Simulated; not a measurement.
## Nudged elastic band run: BH7OSi

The input (input.yaml):

```yaml
crystal:
  periodic: [false, false, false]
  atoms:
    - { symbol: B, position_ang: [-0.840688, 0.53768, -1.110668] }
    - { symbol: H, position_ang: [-0.109393, 1.228541, -1.79775] }
    - { symbol: H, position_ang: [-0.758913, -0.660999, -1.344497] }
    - { symbol: H, position_ang: [-1.97394, 0.94814, -0.960989] }
    - { symbol: H, position_ang: [0.106652, 1.486537, 0.697254] }
    - { symbol: O, position_ang: [-0.153586, 0.597865, 0.420259] }
    - { symbol: Si, position_ang: [0.756855, -0.783123, 0.907476] }
    - { symbol: H, position_ang: [1.385049, -0.376752, 2.194979] }
    - { symbol: H, position_ang: [-0.205771, -1.887635, 1.098869] }
    - { symbol: H, position_ang: [1.793837, -1.090354, -0.105034] }
magnetization:
  spin_polarized: true
basis:
  gaussian: { orbitals: def2-SVP }
hamiltonian:
  xc: b3lyp
neb:
  order_check: false
  images: 5
  f_tol: 0.05
  max_iterations: 60
  final_atoms:
    - { symbol: B, position_ang: [-1.22097313, -0.04684161, -0.7644685] }
    - { symbol: H, position_ang: [0.71177103, 2.69586022, -1.26946593] }
    - { symbol: H, position_ang: [-0.59435073, -0.34574249, -1.76162232] }
    - { symbol: H, position_ang: [-2.27482936, 0.54303098, -0.83108407] }
    - { symbol: H, position_ang: [0.51115192, 2.80811797, -0.54382619] }
    - { symbol: O, position_ang: [-0.75413245, -0.37471792, 0.45822908] }
    - { symbol: Si, position_ang: [0.61942513, -1.15634676, 1.04347928] }
    - { symbol: H, position_ang: [1.32404276, -0.21308407, 1.95136407] }
    - { symbol: H, position_ang: [0.17096748, -2.35345911, 1.80261921] }
    - { symbol: H, position_ang: [1.50702936, -1.55691721, -0.08532562] }
  initial_path:
    images:
      - { positions_ang: [[-0.840688, 0.53768, -1.110668], [-0.109393, 1.228541, -1.79775], [-0.758913, -0.660999, -1.344497], [-1.97394, 0.94814, -0.960989], [0.106652, 1.486537, 0.697254], [-0.153586, 0.597865, 0.420259], [0.756855, -0.783123, 0.907476], [1.385049, -0.376752, 2.194979], [-0.205771, -1.887635, 1.098869], [1.793837, -1.090354, -0.105034]] }
      - { positions_ang: [[-0.89477308, 0.53865482, -1.08258445], [-0.08906354, 1.37987267, -1.62839908], [-0.77172708, -0.55483286, -1.4810165], [-2.00411948, 0.94569416, -0.89848012], [0.1137863, 1.39417394, 0.3165423], [-0.1401477, 0.51070323, 0.43430452], [0.76265454, -0.80851804, 0.96087949], [1.36495521, -0.32955694, 2.22013993], [-0.15323614, -1.9368784, 1.18319362], [1.81177296, -1.13941258, -0.02468069]] }
      - { positions_ang: [[-0.94885816, 0.53962964, -1.05450091], [-0.06873408, 1.53120435, -1.45904815], [-0.78454115, -0.44866672, -1.61753601], [-2.03429896, 0.94324831, -0.83597123], [0.1209206, 1.30181089, -0.0641694], [-0.1267094, 0.42354146, 0.44835004], [0.76845408, -0.83391309, 1.01428297], [1.34486143, -0.28236189, 2.24530085], [-0.10070127, -1.9861218, 1.26751823], [1.82970892, -1.18847115, 0.05567261]] }
      - { positions_ang: [[-1.00294324, 0.54060446, -1.02641736], [-0.04840463, 1.68253602, -1.28969723], [-0.79735523, -0.34250058, -1.75405551], [-2.06447844, 0.94080247, -0.77346235], [0.12805489, 1.20944783, -0.4448811], [-0.1132711, 0.3363797, 0.46239556], [0.77425363, -0.85930813, 1.06768646], [1.32476764, -0.23516683, 2.27046178], [-0.04816641, -2.03536521, 1.35184285], [1.84764488, -1.23752973, 0.13602592]] }
      - { positions_ang: [[-1.07561987, 0.3447891, -0.93910108], [0.20498726, 2.02031075, -1.28295347], [-0.72968706, -0.34358122, -1.75657778], [-2.13459541, 0.80821197, -0.79266959], [0.2557539, 1.74233788, -0.4778628], [-0.32689155, 0.09934716, 0.46100673], [0.72264413, -0.95832101, 1.0596174], [1.32452601, -0.22780591, 2.16409587], [0.02487822, -2.14139651, 1.50210164], [1.73410637, -1.34399222, 0.06224207]] }
      - { positions_ang: [[-1.1482965, 0.14897375, -0.85178479], [0.45837914, 2.35808549, -1.2762097], [-0.6620189, -0.34466186, -1.75910005], [-2.20471239, 0.67562147, -0.81187683], [0.38345291, 2.27522793, -0.51084449], [-0.540512, -0.13768538, 0.45961791], [0.67103463, -1.05733388, 1.05154834], [1.32428439, -0.22044499, 2.05772997], [0.09792285, -2.24742781, 1.65236042], [1.62056787, -1.45045472, -0.01154177]] }
      - { positions_ang: [[-1.22097313, -0.04684161, -0.7644685], [0.71177103, 2.69586022, -1.26946593], [-0.59435073, -0.34574249, -1.76162232], [-2.27482936, 0.54303098, -0.83108407], [0.51115192, 2.80811797, -0.54382619], [-0.75413245, -0.37471792, 0.45822908], [0.61942513, -1.15634676, 1.04347928], [1.32404276, -0.21308407, 1.95136407], [0.17096748, -2.35345911, 1.80261921], [1.50702936, -1.55691721, -0.08532562]] }
```

Command:

```bash
$ dft run input.yaml --threads 2 --pin off --max-ram 3072MiB --backend cpu --events-out ev --progress --plain --runs-dir out
```

Output, in part (warnings, iteration lines, the closing report on the highest movable image, with atoms numbered from 0):

```
NEB end point (image 0): max|allowed force component| = 2.078e-2 eV/Å (the criterion of neb.relax_end_points is 1.000e-2)
NEB end point (image 6): max|allowed force component| = 2.175e-2 eV/Å (the criterion of neb.relax_end_points is 1.000e-2)
NEB iter   1: max|band force component| = 5.949e0 eV/Å  barrier→ = 1.4082 eV  barrier← = 2.1584 eV  Δτ_max = 0.1952 Å  (170 SCF iters)
NEB iter   2: max|band force component| = 3.322e0 eV/Å  barrier→ = 1.1361 eV  barrier← = 1.8863 eV  Δτ_max = 0.1867 Å  (136 SCF iters)
NEB iter   3: max|band force component| = 3.022e0 eV/Å  barrier→ = 0.6359 eV  barrier← = 1.3861 eV  Δτ_max = 0.0920 Å  (138 SCF iters)
NEB iter   4: max|band force component| = 1.332e0 eV/Å  barrier→ = 0.5199 eV  barrier← = 1.2701 eV  Δτ_max = 0.1757 Å  (136 SCF iters)
NEB iter   5: max|band force component| = 8.137e-1 eV/Å  barrier→ = 0.3844 eV  barrier← = 1.1346 eV  CI = image 2  Δτ_max = 0.2000 Å  (133 SCF iters)
NEB iter   6: max|band force component| = 1.293e0 eV/Å  barrier→ = 0.7720 eV  barrier← = 1.5222 eV  CI = image 2  Δτ_max = 0.2000 Å  (140 SCF iters)
NEB iter   7: max|band force component| = 1.113e0 eV/Å  barrier→ = 1.0277 eV  barrier← = 1.7779 eV  CI = image 2  Δτ_max = 0.1002 Å  (135 SCF iters)
NEB iter   8: max|band force component| = 1.028e0 eV/Å  barrier→ = 0.9693 eV  barrier← = 1.7195 eV  CI = image 2  Δτ_max = 0.0982 Å  (135 SCF iters)
NEB iter   9: max|band force component| = 3.212e-1 eV/Å  barrier→ = 0.9194 eV  barrier← = 1.6696 eV  CI = image 2  Δτ_max = 0.0636 Å  (137 SCF iters)
NEB iter  10: max|band force component| = 3.233e-1 eV/Å  barrier→ = 0.9168 eV  barrier← = 1.6670 eV  CI = image 2  Δτ_max = 0.0318 Å  (134 SCF iters)
NEB iter  11: max|band force component| = 1.343e-1 eV/Å  barrier→ = 0.9158 eV  barrier← = 1.6660 eV  CI = image 2  Δτ_max = 0.0635 Å  (136 SCF iters)
NEB iter  12: max|band force component| = 1.081e-1 eV/Å  barrier→ = 0.9135 eV  barrier← = 1.6637 eV  CI = image 2  Δτ_max = 0.0501 Å  (133 SCF iters)
NEB iter  13: max|band force component| = 1.041e-1 eV/Å  barrier→ = 0.9106 eV  barrier← = 1.6608 eV  CI = image 2  Δτ_max = 0.0331 Å  (136 SCF iters)
NEB iter  14: max|band force component| = 8.513e-2 eV/Å  barrier→ = 0.9096 eV  barrier← = 1.6598 eV  CI = image 2  Δτ_max = 0.0637 Å  (127 SCF iters)
NEB iter  15: max|band force component| = 9.601e-2 eV/Å  barrier→ = 0.9091 eV  barrier← = 1.6593 eV  CI = image 2  Δτ_max = 0.0317 Å  (129 SCF iters)
NEB iter  16: max|band force component| = 4.240e-2 eV/Å  barrier→ = 0.9088 eV  barrier← = 1.6590 eV  CI = image 2  Δτ_max = 0.0000 Å  (243 SCF iters)
Total energy: -10710.39541207 eV, -393.5997716270 hartree
Atom 0 at    -0.912511     0.520827    -0.931560 Å, force    -0.029887    -0.006377    -0.035321 eV/Å
Atom 1 at    -0.232063     1.598909    -1.356752 Å, force     0.001500    -0.001445    -0.000622 eV/Å
Atom 2 at    -0.628250    -0.383062    -1.683201 Å, force     0.000442     0.002567     0.004551 eV/Å
Atom 3 at    -2.059553     0.865475    -0.797637 Å, force     0.005509     0.000780     0.003497 eV/Å
Atom 4 at     0.147511     1.320688    -0.425162 Å, force     0.008750     0.006121    -0.005183 eV/Å
Atom 5 at    -0.118844     0.477653     0.441575 Å, force     0.022716    -0.015267     0.042069 eV/Å
Atom 6 at     0.765672    -0.827333     1.051422 Å, force    -0.014939     0.012698    -0.008045 eV/Å
Atom 7 at     1.397499    -0.374591     2.318159 Å, force    -0.000997    -0.001503     0.000225 eV/Å
Atom 8 at    -0.174860    -1.952348     1.303307 Å, force     0.003708     0.001172    -0.002747 eV/Å
Atom 9 at     1.815502    -1.246319     0.079749 Å, force     0.003197     0.001254     0.001577 eV/Å
Dipole moment:     0.341092    -0.009738     0.129633 e Å
```

The forces met the threshold. A vibrational analysis at the climbing image gives one clearly imaginary mode, 1383i cm⁻¹: a first-order saddle point. The orbitals stay closed-shell, which can raise the energy where a bond breaks towards radicals; this wasn't checked here.

Final band (atoms are numbered from 1 in the order of the input):

```tsv
image	path coordinate (Å)	energy (eV)	B1–H2 (Å)	H5–O6 (Å)	H2–H5 (Å)
0	0.00	0.00	1.22	0.97	2.52
1	0.90	0.06	1.22	0.97	2.08
2	1.80	0.91	1.34	1.24	1.04
3	2.57	-0.27	1.92	2.01	0.77
4	3.35	-0.67	2.53	2.70	0.76
5	4.13	-0.74	2.98	3.36	0.76
6	4.91	-0.75	3.39	3.57	0.76
```

Time of the run: 88 s on 2 threads of AMD EPYC 9R45 96-Core Processor (Zen 5) (shared host), peak memory 0.21 GiB.
